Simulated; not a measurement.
Breaking the Be1–H2 bond in BeH (multiplicity 2 held). Energies count from the point at 1.347 Å.


Unrestricted levels (U-) break spin symmetry where that is lower. Active spaces are followed from rest. Full CI gives the lowest state of the spin. Curves can end on different states.

Frozen-core correlation.

Run with an electronic-structure code (Gaussian basis) for Hartree–Fock, density functionals and correlated methods. Each number belongs to the level named beside it.

The comparison value is 45.40 kcal/mol (FCI/cc-pVDZ). Full CI is exact for the correlated electrons in its own basis alone.

Question: Order these levels by the size of their error in the energy at R = 5.390 Å, against full CI in the same basis, smallest first: U-CCSD/cc-pVDZ, U-MP2/cc-pVDZ, FIC-NEVPT4(SD) on CASSCF(3,5)/cc-pVDZ, CASSCF(3,5)/cc-pVDZ, U-HF/cc-pVDZ. Give each level's value less the comparison value.

Answer: U-CCSD/cc-pVDZ (-0.37 kcal/mol), FIC-NEVPT4(SD) on CASSCF(3,5)/cc-pVDZ (-1.49 kcal/mol), U-HF/cc-pVDZ (3.48 kcal/mol), U-MP2/cc-pVDZ (6.74 kcal/mol), CASSCF(3,5)/cc-pVDZ (-7.58 kcal/mol)

Doubts at one or more of the structures used: T1 above 0.05 (U-CCSD/cc-pVDZ).

The program is a quantum-chemistry and plane-wave code.
